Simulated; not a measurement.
# Smallest direct gap on the k points sampled of GeTe (R3m, No. 160, 2 atoms in the cell) at several levels of theory

No measured value is used here.

Unless a cell is named, each level is at its own relaxed cell (HSE06 27.59, PBE0 27.87 Å³/atom).

Task: Put these levels in order of the smallest direct gap on the k points sampled that they give for GeTe (R3m, No. 160, 2 atoms in the cell), smallest first: HSE06, PBE0, r²SCAN0 (at the PBEsol cell, 26.17 Å³/atom).

Result: HSE06 (1.03 eV), r²SCAN0 (1.20 eV), PBE0 (1.60 eV)

At these levels the smallest gap is indirect and lower: HSE06 0.77, r²SCAN0 1.15, PBE0 1.25 eV. Computed values are for a static lattice. Levels without +SOC have no spin–orbit coupling; where heavier elements are present it shifts gaps, mostly down, and can invert bands.  HSE06, PBE0: the relaxation could not lower the start's symmetry, so the cell can be a saddle point above a distorted one. Values are at the level's own relaxed cell; r²SCAN0 at the smaller PBEsol cell, so its place in the order reflects the cell as well as the functional. Cutoffs differ between the levels. The program's density-functional and Hartree–Fock values are scalar-relativistic unless marked +SOC, with PAW data made under PBE.
